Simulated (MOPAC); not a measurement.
**BNH3S (SMILES N[B]S): PM3**

What is the adiabatic ionisation energy of BNH3S at PM3? 

Program for the calculation: MOPAC 23.2.5.

14 further runs of the same task are left out: 14 set aside as unsound or not needed.

**1. The system as given**

The species is BNH3S (6 atoms), meant as a doublet with charge 0. SMILES: `N[B]S`. All atoms were displaced at random from a relaxed shape. This is a higher conformer, about 7 kJ/mol above the lowest found by a separate search. The run starts from this shape.

Bond lengths: N1–B2 1.379 Å, B2–S3 1.756 Å, N1–H4 1.016 Å, N1–H5 1.010 Å, S3–H6 1.327 Å. Angles: N1–B2–S3 131.1°, B2–N1–H4 122.8°, B2–N1–H5 124.4°, B2–S3–H6 100.5°, H4–N1–H5 112.9°.

**2. A structure relaxation at PM3**

job.mop reads:

```
PM3 MULLIK PRECISE DISP DOUBLET EF CYCLES=300 UHF GNORM=0.02 AUX(PRECISION=9) THREADS=1
BH3NS

N     -0.614070 1     0.082170 1    -0.745537 1
B     -0.542212 1    -0.437397 1     0.530022 1
S      0.773776 1    -0.466668 1     1.692729 1
H     -1.449345 1     0.015875 1    -1.320447 1
H      0.141992 1     0.568636 1    -1.206522 1
H      1.713902 1     0.175484 1     1.010911 1
```

Command:

```sh
$ mopac job.mop
```

job.out:

```text
MOPAC v23.2.5
PM3 CALCULATION RESULTS
[...]
 *  GNORM      - EXIT WHEN GRADIENT NORM DROPS BELOW 0.020
[...]
           Empirical Formula: H3 N B S  =     6 atoms
      MOLECULAR POINT GROUP   :   Cs
[...]
 CYCLE:     1 TIME:   0.008 TIME LEFT:  2.00D  GRAD.:    83.125 HEAT:  8.884641
[...]
 CYCLE:    33 TIME:   0.008 TIME LEFT:  2.00D  GRAD.:     0.019 HEAT: -10.63837
[...]
     SCF FIELD WAS ACHIEVED
[...]
                              SUM =        -10.63837 KCAL/MOL = FINAL HEAT OF FORMATION
          TOTAL ENERGY            =       -491.21362 EV
          ELECTRONIC ENERGY       =      -1192.30623 EV
          CORE-CORE REPULSION     =        701.09261 EV
          COSMO AREA              =         92.18 SQUARE ANGSTROMS
          COSMO VOLUME            =         74.42 CUBIC ANGSTROMS
          GRADIENT NORM           =          0.01889          =       0.00771 PER ATOM
          IONIZATION POTENTIAL    =          8.561929 EV
          ALPHA SOMO LUMO (EV)    =         -8.562  1.169
          BETA  SOMO LUMO (EV)    =         -8.770  0.772
          NO. OF ALPHA ELECTRONS  =          9
          NO. OF BETA  ELECTRONS  =          8
          MOLECULAR WEIGHT        =         59.9004         POINT GROUP:  Cs
[...]
                             CARTESIAN COORDINATES
   1    N       -0.711256094     0.060989731    -0.795745895
   2    B       -0.036580533    -0.179597212     0.347480225
   3    S        0.634399874    -0.523709210     1.724863952
   4    H       -1.645448467    -0.225643498    -0.950072324
   5    H       -0.316787676     0.543650228    -1.564320410
   6    H        1.861235651    -0.001627141     1.602082124
           Empirical Formula: H3 N B S  =     6 atoms
      MOLECULAR POINT GROUP   :   Cs
[...]
              NET ATOMIC CHARGES AND DIPOLE CONTRIBUTIONS
  ATOM NO.   TYPE          CHARGE      No. of ELECS.   s-Pop       p-Pop
    1          N           0.489824        4.5102     1.13273     3.37744
    2          B          -0.756714        3.7567     0.94610     2.81061
    3          S           0.291931        5.7081     1.80567     3.90239
    4          H          -0.003447        1.0034     1.00345
    5          H          -0.010239        1.0102     1.01024
    6          H          -0.011356        1.0114     1.01136
 DIPOLE           X         Y         Z       TOTAL
 POINT-CHG.    -0.710     0.039    -0.711     1.005
 HYBRID         0.325     0.983    -1.972     2.228
 SUM           -0.385     1.022    -2.684     2.897
[...]
                    (S**2)  =    0.781289
[...]
 * JOB ENDED NORMALLY *
[...]
```

Wall time 0.14 s (1 thread of Arm Neoverse N1, shared host).

The path in brief:

```tsv
step	energy from the first frame kept (eV)	largest force (eV/Å)
0	0.0000	2.6305
2	-0.2965	1.5429
4	-0.4434	1.0780
6	-0.5825	1.4835
8	-0.7312	0.8173
10	-0.8412	0.2189
12	-0.8433	0.2435
14	-0.8447	0.0216
16	-0.8449	0.0311
18	-0.8451	0.0256
20	-0.8453	0.0270
22	-0.8460	0.0617
24	-0.8464	0.0267
26	-0.8465	0.0144
28	-0.8466	0.0067
30	-0.8466	0.0008
32	-0.8466	0.0005
```

After the run. Bond lengths: N1–B2 1.349 Å, B2–S3 1.570 Å, N1–H4 0.989 Å, N1–H5 0.990 Å, S3–H6 1.339 Å. Angles: N1–B2–S3 174.9°, B2–N1–H4 123.6°, B2–N1–H5 123.1°, B2–S3–H6 103.0°, H4–N1–H5 113.4°.

**3. The singlet cation: a structure relaxation at PM3**

run.mop reads:

```
DISP CHARGE=1 GNORM=0.05 CYCLES=300 PM3 THREADS=1 AUX(PRECISION=6)
BH3NS charge 1

N -0.711256 1 0.060990 1 -0.795746 1
B -0.036581 1 -0.179597 1 0.347480 1
S 0.634400 1 -0.523709 1 1.724864 1
H -1.645448 1 -0.225643 1 -0.950072 1
H -0.316788 1 0.543650 1 -1.564320 1
H 1.861236 1 -0.001627 1 1.602082 1
```

Command:

```sh
$ mopac run.mop
```

run.out:

```text
MOPAC v23.2.5
PM3 CALCULATION RESULTS
[...]
 *  GNORM      - EXIT WHEN GRADIENT NORM DROPS BELOW 0.050
[...]
           Empirical Formula: H3 N B S  =     6 atoms
      MOLECULAR POINT GROUP   :   Cs
[...]
 CYCLE:     1 TIME:   0.008 TIME LEFT:  2.00D  GRAD.:    15.740 HEAT:  172.3309
[...]
 CYCLE:    30 TIME:   0.008 TIME LEFT:  2.00D  GRAD.:     0.018 HEAT:  146.8447
[...]
     SCF FIELD WAS ACHIEVED
[...]
                              SUM =        146.84468 KCAL/MOL = FINAL HEAT OF FORMATION
          TOTAL ENERGY            =       -484.38451 EV
          ELECTRONIC ENERGY       =      -1197.51236 EV
          CORE-CORE REPULSION     =        713.12785 EV
          COSMO AREA              =         90.92 SQUARE ANGSTROMS
          COSMO VOLUME            =         73.29 CUBIC ANGSTROMS
          GRADIENT NORM           =          0.01832          =       0.00748 PER ATOM
          IONIZATION POTENTIAL    =         15.682121 EV
          HOMO LUMO ENERGIES (EV) =        -15.682 -5.795
          NO. OF FILLED LEVELS    =          8
          MOLECULAR WEIGHT        =         59.9004         POINT GROUP:  Cs
[...]
                             CARTESIAN COORDINATES
   1    N       -0.719010725     0.067246853    -0.750537506
   2    B       -0.003290289    -0.145336816     0.359048832
   3    S        0.718956052    -0.617679637     1.579155509
   4    H       -1.671127363     0.327367896    -0.725797417
   5    H       -0.337410099    -0.033056047    -1.655583050
   6    H        1.350531216     0.416530240     2.084436793
           Empirical Formula: H3 N B S  =     6 atoms
      MOLECULAR POINT GROUP   :   Cs
[...]
              NET ATOMIC CHARGES AND DIPOLE CONTRIBUTIONS
  ATOM NO.   TYPE          CHARGE      No. of ELECS.   s-Pop       p-Pop
    1          N           0.792723        4.2073     1.09373     3.11355
    2          B          -0.804731        3.8047     1.00054     2.80419
    3          S           0.856320        5.1437     1.73484     3.40883
    4          H           0.040408        0.9596     0.95959
    5          H           0.040419        0.9596     0.95958
    6          H           0.074860        0.9251     0.92514
 DIPOLE           X         Y         Z       TOTAL
 POINT-CHG.    -0.657     0.065    -0.967     1.171
 HYBRID        -0.385     1.831    -1.262     2.257
 SUM           -1.041     1.896    -2.229     3.106
[...]
 * JOB ENDED NORMALLY *
[...]
```

Run time: 0.1 s. Hardware: 1 thread of Arm Neoverse N1, shared host.

Steps, from the record of the run:

```tsv
step	energy from the first frame kept (eV)	largest force (eV/Å)
0	0.0000	0.3558
2	-0.0104	1.0919
4	-0.0288	0.1999
6	-0.0535	0.5448
8	-0.1703	1.8560
10	-0.5342	1.3999
12	-0.9055	1.5687
14	-1.0553	1.0967
16	-1.0905	0.2058
18	-1.0996	0.1549
20	-1.1039	0.0887
22	-1.1050	0.0288
24	-1.1051	0.0263
26	-1.1052	0.0045
28	-1.1052	0.0016
29	-1.1052	0.0006
```

After the run. Bond lengths: N1–B2 1.337 Å, B2–S3 1.494 Å, N1–H4 0.987 Å, N1–H5 0.987 Å, S3–H6 1.313 Å. Angles: N1–B2–S3 170.5°, B2–N1–H4 122.5°, B2–N1–H5 122.5°, B2–S3–H6 107.3°, H4–N1–H5 115.0°.

**4. What came out**

At PM3:

| quantity | value |
| --- | --- |
| run 1, PM3: total energy at the end | -18.05177 Eh |
| run 1, PM3: dipole moment | 2.90 D |
| run 1, PM3: HOMO energy (over α and β) | -8.56 eV |
| run 1, PM3: LUMO energy (over α and β) | 0.77 eV |
| run 1, PM3: heat of formation | -10.6 kcal/mol |
| run 1, PM3: ⟨S²⟩ | 0.781 |
| singlet cation: total energy at the end | -17.80080 Eh |
| singlet cation: HOMO energy | -15.68 eV |
| singlet cation: LUMO energy | -5.79 eV |
| singlet cation: HOMO–LUMO gap | 9.89 eV |
| singlet cation: heat of formation | 146.8 kcal/mol |
| adiabatic ionisation energy (to the singlet cation, no zero-point term) | 6.829 eV |

In words: The adiabatic ionisation energy (to the singlet cation, no zero-point term) is 6.83 eV (659 kJ/mol). The optimisation (run 1, PM3) took 32 steps and changed the energy by -0.847 eV. The optimisation (singlet cation) took 29 steps and changed the energy by -1.105 eV.
